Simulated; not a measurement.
Input file:

```yaml
crystal:
  periodic: [false, false, false]
  atoms:
    - {symbol: Ge, position_ang: [0.000000, 0.000000, 0.279986]}
    - {symbol: Mg, position_ang: [0.000000, 0.000000, -1.935130]}
    - {symbol: H, position_ang: [0.000000, 0.000000, 1.655143]}
basis:
  gaussian: {orbitals: 6-31G}
magnetization: {spin_polarized: false, initial_magnetization: 3}
correlation: {method: ccsd_t, electrons: outside_noble_gas}
scf: {omitted_lower_state_checks: [cluster_reference]}
```

```sh
$ dft run in.yaml --threads 1 --pin off --events-out ev --progress --plain --max-ram 2393MiB
```

Log:

```
these checks for a lower state are left out or cut short: cluster_reference
414 factors; integrals over basis functions are off by at most 6.1e-4 eV
mean field evaluation 1: about -61908.5612 eV, gradient 6.8e0 eV
mean field evaluation 2: about -61908.6128 eV, gradient 6.9e0 eV
mean field evaluation 4: about -61909.3868 eV, gradient 1.3e0 eV
mean field evaluation 8: about -61909.4058 eV, gradient 8.3e-2 eV
mean field -61909.40593018 eV, -2275.1287042317 hartree, gradient 5.9e-6 eV, S^2 3.750000; 0 other end points of the search recorded, 0 dependent functions left out
19 core orbitals not correlated: weight in the atoms' cores, before any rotation towards them, 0.996 or more for the frozen orbitals, at most 0.002 for the correlated occupied ones
reference -61909.40593018 eV, -2275.1287042317 hartree; 5, 2 occupied and 20, 23 virtual orbitals, 414 factors
second order -1.01337022 eV of doubles, -0.05896948 eV of singles
cycle   1  -1.33152285 eV  change   -2.6e-1 eV  update   5.3e-2
cycle   2  -1.47017839 eV  change   -1.4e-1 eV  update   2.6e-2
cycle   3  -1.47633251 eV  change   -6.2e-3 eV  update   8.2e-3
cycle   4  -1.47764992 eV  change   -1.3e-3 eV  update   2.5e-3
cycle   5  -1.47782611 eV  change   -1.8e-4 eV  update   9.7e-4
cycle   6  -1.47765795 eV  change    1.7e-4 eV  update   3.5e-4
cycle   7  -1.47781746 eV  change   -1.6e-4 eV  update   1.1e-4
cycle   8  -1.47782699 eV  change   -9.5e-6 eV  update   4.3e-5
cycle   9  -1.47781314 eV  change    1.4e-5 eV  update   1.5e-5
cycle  10  -1.47781917 eV  change   -6.0e-6 eV  update   4.9e-6
perturbative correction -0.03028265 eV, -0.0011128669 hartree
Total energy: -61910.91403200 eV, -2275.1841259514 hartree
Checks for a lower state left out: cluster_reference
```

Ran on 1 thread of AMD EPYC 7B13, shared host: 0.79 s wall, 0.17 GiB peak host memory.
